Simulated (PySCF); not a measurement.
Gas-phase reaction: 4 (CH3)3SiF ⇌ vinylsilane + 2 SiH2F + (CH3)2SiF2 + 2 C4H10 (n-butane)

Energies from PySCF, thermal terms from the rigid-rotor harmonic-oscillator model, ideal gas at 1 bar. † marks an energy on the PBE0/def2-TZVP geometry and frequencies. MP2 freezes the core. Open shells (unrestricted): SiH2F (multiplicity 2); the rest are closed-shell singlets. SiH2F: computed as isolated molecules; such fragments, hydroxides, amides, oligomers or adducts are transient or little studied in the gas. MP2 isn't extrapolated to the basis-set limit.

PBE0/def2-SVP† gives ΔH°(298 K) = 787 kJ.

**Question.** What do MP2/def2-TZVPP†, PBE/def2-TZVP†, r2SCAN/def2-TZVP† give?

**Answer.** MP2/def2-TZVPP†: 833 kJ; PBE/def2-TZVP†: 782 kJ; r2SCAN/def2-TZVP†: 823 kJ. For scale, ΔH°(298 K) is 787 kJ at this level, 849 kJ at ωB97M-V/def2-TZVP†, and runs from 274 to 869 kJ over the 18 levels computed.
